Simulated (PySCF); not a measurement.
Where the electron goes

Species: C₄H₁₂P (charge +1).
Z-matrix (Å and degrees, GFN2-xTB geometry), rows numbered from 1:
```
C 
C   1  1.5275
P   2  1.8170  1  111.59
C   3  1.8035  2  112.27  1    58.78
C   3  1.8039  2  111.36  1  -176.85
H   1  1.0885  2  111.10  3    54.54
H   1  1.0871  2  111.43  3   -66.88
H   1  1.0868  2  109.69  3   173.80
H   2  1.0946  1  110.66  3  -119.73
H   2  1.0949  1  110.98  3   120.60
H   3  1.3800  2  107.34  1   -58.94
H   4  1.0895  3  110.42  2   -61.70
H   4  1.0900  3  109.58  2   178.12
H   4  1.0910  3  109.47  2    58.59
H   5  1.0910  3  109.47  2   -64.37
H   5  1.0899  3  110.21  2    55.64
H   5  1.0903  3  109.93  2   175.94
```

Method used: TDDFT CAM-B3LYP/def2-SVPD, vertical, gas phase, core orbitals frozen in the response in PySCF.

Kohn–Sham orbitals with the atoms that hold most of them (Löwdin shares over 4%, at most four atoms; ? is withheld):

| orbital | ε (eV) | atoms |
| --- | --- | --- |
| LUMO+2 | -2.62 | P3 24%, H11 16%, C4 13%, C2 10% |
| LUMO+1 | -2.75 | P3 22%, H11 13%, C5 12%, C4 9% |
| LUMO | -3.05 | P3 20%, H11 14%, C5 13%, C4 11% |
| HOMO | -15.72 | ? |
| HOMO-1 | -16.08 | ? |
| HOMO-2 | -16.54 | C1 23%, C2 22%, C5 14%, P3 10% |
| HOMO-3 | -17.08 | C4 22%, P3 20%, C5 14%, H11 9% |

(1) Give the leading atoms of the HOMO-1.

(2) Which atoms hold the HOMO, and with what shares?

(3) How does S1 compare with the orbital gap of 12.67 eV?

(4) One configuration dominates each of S1 and S2. Which, and how do the shares of the two leading atoms of either orbital change from the occupied to the empty one?

## Answers

(1) C1 (bonded to C and 3 H) 30%; C2 (bonded to C, P and 2 H) 20%; H7 (bonded to C) 14%; H6 (bonded to C) 11%. By element: carbon 51% or more, hydrogen 24% or more.

(2) C1 (bonded to C and 3 H) 25%; C2 (bonded to C, P and 2 H) 20%; P3 (bonded to 3 C and H) 15%; H8 (bonded to C) 14%. By element: carbon 45% or more, phosphorus 15%, hydrogen 14% or more.

(3) S1 is at 9.56 eV (f = 0.018), 3.12 eV below the gap, made of HOMO→LUMO (76%), HOMO→LUMO+1 (10%). Without the coupling terms of the response equations the lowest excitation would equal the gap.

(4) 
- S1 (9.56 eV, f 0.018), HOMO→LUMO (76%): C1 25% → at most 11%, C2 20% → at most 11%, P3 15% → 20%, H11 at most 15% → 14%
- S2 (9.60 eV, f 0.011), HOMO→LUMO+1 (78%): C1 25% → at most 9%, C2 20% → at most 9%, P3 15% → 22%, H11 at most 15% → 13%

Löwdin shares depend on the basis, the more so with diffuse functions.

One conformer stands for the species.

The TDDFT CAM-B3LYP/def2-SVPD run behind this (17 atoms in its input) took 35 s (wall time) on one thread of Arm Neoverse V1, with a peak memory of 0.91 GiB. The host was shared with other jobs.
